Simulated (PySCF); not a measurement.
The vertical singlet excitations below were computed for one of the candidates. Method: PySCF 2.14.0, density-fitted response routines, TDDFT CAM-B3LYP/def2-SVPD, vertical, gas phase, core orbitals frozen in the response. Geometries: GFN2-xTB, one conformer each.

```csv
state,λ (nm),f
S1,188.1,0.0049
S2,183.7,0.129
S3,174.7,0.033
S4,165.3,0.028
S5,152.9,0.0010
S6,151.0,0.0002
S7,146.4,0.253
S8,145.5,0.0005
```

Triplets computed (Tamm–Dancoff): 4.39, 5.30, 5.71 eV.

Orbital energies (eV): HOMO-3 -12.40, HOMO-2 -10.08, HOMO-1 -9.69, HOMO -9.08, LUMO 0.79, LUMO+1 1.37, LUMO+2 1.80.

Question: Which structure fits? All have the formula C4H5NO.
A. `CC1=NOC=C1`
B. `O=CNC1C=C1`
C. `C[C@@]1(C#N)CO1`

Answer: A. Its S1 lies at 6.59 eV; the nearest of the others has S1 at 7.36 eV. S1 is HOMO-2→LUMO (94%). Löwdin shares by element: HOMO carbon 59% or more, nitrogen 28%; LUMO carbon 40% or more, nitrogen 19%, oxygen 18% (atoms not listed hold the other 23%). At the same level the other candidates give, for their lowest levels:
- `O=CNC1C=C1`: 229 nm (f 0.023); 220 nm (f 0.005); 188 nm (f 0.018); 185 nm (f 0.041); 176 nm (f 0.111); T1 4.35 eV; HOMO -8.50, LUMO 0.56 eV
- `C[C@@]1(C#N)CO1`: 168 nm (f 0.015); 163 nm (f 0.006); 158 nm (f 0.009); 155 nm (f 0.029); 149 nm (f 0.002); T1 6.17 eV; HOMO -10.34, LUMO 1.06 eV

Run times: 3 timed runs behind this (TDDFT CAM-B3LYP/def2-SVPD; inputs of 11 atoms) took 13 to 35 s of wall time each, on one thread of Intel Xeon 6975P-C or Intel Xeon Platinum 8375C (where recorded). Some hosts were shared, so the times are rough.
